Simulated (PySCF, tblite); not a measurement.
**A complex of acetonitrile and ammonia**

A gas-phase complex of acetonitrile and ammonia; neutral, singlet. The structure comes from a short search (6 tight-binding starts) and was relaxed by PBE0-D3(BJ)/def2-SVPD; another way of binding may lie lower. No frequency run checks that it is a minimum.

Parts: 1 = acetonitrile (CC#N), atoms 1–6; 2 = ammonia (N), atoms 7–10.

```xyz
10

C    -0.542   -0.058   -0.039
C     0.884    0.110    0.169
N     2.028    0.217    0.307
H    -0.678   -0.793   -0.847
H    -1.022   -0.421    0.880
H    -0.999    0.898   -0.328
N     0.989   -2.046   -2.249
H     1.143   -1.756   -3.211
H     1.044   -3.060   -2.231
H     1.774   -1.693   -1.705
```
(Å; atoms numbered from 1)

```tsv
contact	kind (by geometry)	distance (Å)	angle (°)
H4···N7	C–H hydrogen bond	2.513	131
```

Interaction energies are complex less parts, with the parts frozen as they stand in it; counterpoise-corrected, in kcal/mol (PySCF).

**Question.** How strongly do the parts interact, level by level?

**Answer.** 
```tsv
level	interaction	superposition error removed
wB97M-D3(BJ)/def2-TZVPD	-4.53	-0.18
PBE0-D3(BJ)/def2-TZVPD	-4.56	-0.15
```

**Question.** What holds them together? Decompose the wB97M-D3(BJ)/def2-TZVPD energy: frozen parts, their antisymmetrised product, then relaxation.

**Answer.** electrostatic -6.0, Pauli repulsion +4.2, orbital relaxation -1.6, dispersion correction -1.3 kcal/mol, which sum to the value before the counterpoise correction; the Pauli term holds the exchange-correlation of the frozen density too. Of the attraction, 68 % is electrostatic, 18 % is orbital relaxation, 14 % is dispersion correction.

The parts were also relaxed and run alone, at the levels used for the complex: shieldings by PBE0/pcSseg-2; core levels by delta-SCF with SCAN, pcX-2 on the ionised atom and pcseg-1 elsewhere, spin-free X2C.

**Question.** How do these values change when the complex forms?

**Answer.** 
```csv
property,alone,in the complex,change
C1–H4 bond (Å),1.098,1.100,+0.002
shielding of H4 (ppm),29.53,27.66,-1.87
shielding of N7 (ppm),262.5,259.4,-3.1
shielding of C1 (ppm),183.4,181.7,-1.7
C1 1s core level (eV),292.80,292.14,-0.65
C2 1s core level (eV),292.66,292.38,-0.28
N7 1s core level (eV),405.54,405.54,0.00
```

The core-hole state of C2 is spin-contaminated (⟨S²⟩ 0.83 against 0.75 for a pure doublet), so that value and differences from it are less sure.
